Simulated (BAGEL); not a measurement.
# NH2 (SMILES [NH2]) at UHF/def2-TZVPPD (density fitting with cc-pvqz-jkfit)

Aim: the vertical doublet–quartet gap of NH2 at UHF/def2-TZVPPD (density fitting with cc-pvqz-jkfit), from 2 runs. 

Program for the calculation: BAGEL 1.2.2.

7 further runs of the same task are left out: 3 that didn't finish, 4 set aside as unsound or not needed.

## 1. The system as given

The species is NH2 (3 atoms), meant as a doublet with charge 0. As SMILES, `[NH2]`. Geometry: relaxed at PBE0-D4/def2-TZVP.

Bond lengths: N1–H2 1.027 Å, N1–H3 1.027 Å. Angles: H2–N1–H3 103.1°.

## 2. The energy at UHF/def2-TZVPPD (density fitting with cc-pvqz-jkfit)

File input.json:

```json
{ "bagel" : [

{
  "title" : "molecule",
  "basis" : "def2-tzvppd.json",
  "df_basis" : "cc-pvqz-jkfit",
  "angstrom" : true,
  "geometry" : [
    { "atom" : "N", "xyz" : [    0.337090,   -0.200010,    0.166180 ] },
    { "atom" : "H", "xyz" : [    0.130750,    0.805920,    0.159430 ] },
    { "atom" : "H", "xyz" : [   -0.467840,   -0.605900,   -0.325600 ] }
  ]
},
{
  "title" : "uhf",
  "nopen" : 1
},
{
  "title" : "print",
  "file" : "orbitals.molden",
  "orbitals" : true
}

]}
```

The basis set def2-TZVPPD is read from a file made from the Basis Set Exchange's data (not shown).

Started as:

```bash
$ BAGEL_NUM_THREADS=1 BAGEL input.json > input.out
```

Standard output:

```text
* using 1 threads per process

  ===============================================================
  ===============================================================

  *** Geometry ***

  { "atom" : "N", "xyz" : [      0.637008,     -0.377964,      0.314035 ] },
  { "atom" : "H", "xyz" : [      0.247082,      1.522968,      0.301279 ] },
  { "atom" : "H", "xyz" : [     -0.884089,     -1.144985,     -0.615295 ] },

  Number of auxiliary basis functions:      208

  Since a DF basis is specified, we compute 2- and 3-index integrals:
    o Being stored without compression. Storage requirement is 0.008 GB

  Number of basis functions:       71
  Number of electrons      :        9

    * METHOD: MOLECULE                             0.02

  *** Open-shell HF ***

  === Nuclear Repulsion ===
     7.5434718725

      * DIIS with orbital gradients will be used.

  === UHF iteration (def2-tzvppd.json) ===
      0        -55.49922961          0.05426571           0.01
      1        -55.57101580          0.02297679           0.01
      2        -55.58543681          0.01120106           0.01
      3        -55.58913692          0.00121333           0.01
      4        -55.58935820          0.00023536           0.01
      5        -55.58939008          0.00005621           0.01
      6        -55.58939752          0.00001697           0.01
      7        -55.58939985          0.00000481           0.01
      8        -55.58940040          0.00000149           0.01
      9        -55.58940050          0.00000053           0.01
     10        -55.58940051          0.00000011           0.01
     11        -55.58940051          0.00000003           0.01
     12        -55.58940051          0.00000001           0.01
     13        -55.58940051          0.00000001           0.01
    * SCF iteration converged.

    * S^2 (UHF) is 0.7597

    * Permanent dipole moment:
           (    0.587182,    -0.348403,     0.289466) a.u.

    * METHOD: UHF                                  0.12

    * METHOD: PRINT                                0.01

  ===============================================================
```

Wall time 0.32 s (1 thread of AMD EPYC 9R45 (Zen 5), shared host).

## 3. The quartet, same level

File job.json:

```json
{ "bagel" : [

{
  "title" : "molecule",
  "basis" : "def2-tzvppd.json",
  "df_basis" : "cc-pvqz-jkfit",
  "angstrom" : true,
  "geometry" : [
    { "atom" : "N", "xyz" : [    0.337090,   -0.200010,    0.166180 ] },
    { "atom" : "H", "xyz" : [    0.130750,    0.805920,    0.159430 ] },
    { "atom" : "H", "xyz" : [   -0.467840,   -0.605900,   -0.325600 ] }
  ]
},
{
  "title" : "uhf",
  "nopen" : 3
},
{
  "title" : "print",
  "file" : "orbitals.molden",
  "orbitals" : true
}

]}
```

The basis set def2-TZVPPD is read from a file made from the Basis Set Exchange's data (not shown).

Started as:

```bash
$ BAGEL_NUM_THREADS=1 BAGEL job.json > job.out
```

Standard output:

```text
* using 1 threads per process

  ===============================================================
  ===============================================================

  *** Geometry ***

  { "atom" : "N", "xyz" : [      0.637008,     -0.377964,      0.314035 ] },
  { "atom" : "H", "xyz" : [      0.247082,      1.522968,      0.301279 ] },
  { "atom" : "H", "xyz" : [     -0.884089,     -1.144985,     -0.615295 ] },

  Number of auxiliary basis functions:      208

  Since a DF basis is specified, we compute 2- and 3-index integrals:
    o Being stored without compression. Storage requirement is 0.008 GB

  Number of basis functions:       71
  Number of electrons      :        9

    * METHOD: MOLECULE                             0.02

  *** Open-shell HF ***

  === Nuclear Repulsion ===
     7.5434718725

      * DIIS with orbital gradients will be used.

  === UHF iteration (def2-tzvppd.json) ===
      0        -55.31031981          0.02413455           0.00
      1        -55.34575835          0.00761391           0.01
      2        -55.35146432          0.00369597           0.01
      3        -55.35317994          0.00171810           0.01
      4        -55.35375516          0.00062072           0.01
      5        -55.35387954          0.00012918           0.01
      6        -55.35389211          0.00004866           0.01
      7        -55.35389417          0.00001908           0.01
      8        -55.35389450          0.00000834           0.01
      9        -55.35389455          0.00000184           0.01
     10        -55.35389455          0.00000076           0.01
     11        -55.35389455          0.00000038           0.01
     12        -55.35389455          0.00000013           0.01
     13        -55.35389455          0.00000004           0.01
     14        -55.35389455          0.00000001           0.01
    * SCF iteration converged.

    * S^2 (UHF) is 3.7598

    * Permanent dipole moment:
           (   -0.538736,     0.319690,    -0.265580) a.u.

    * METHOD: UHF                                  0.10

    * METHOD: PRINT                                0.01

  ===============================================================
```

It took 0.3 s on 1 thread of AMD EPYC 9R45 (Zen 5), shared host.

## 4. Outcome

Level: UHF/def2-TZVPPD (density fitting with cc-pvqz-jkfit).

| quantity | value |
| --- | --- |
| doublet: total energy | -55.58940 Eh |
| doublet: dipole moment | 1.88 D |
| doublet: ⟨S²⟩ | 0.760 |
| quartet: total energy | -55.35389 Eh |
| quartet: dipole moment | 1.73 D |
| quartet: ⟨S²⟩ | 3.760 |
| vertical energy of the quartet above the doublet | 6.408 eV |

In words: At this shape the quartet lies 6.41 eV (148 kcal/mol) above the doublet.
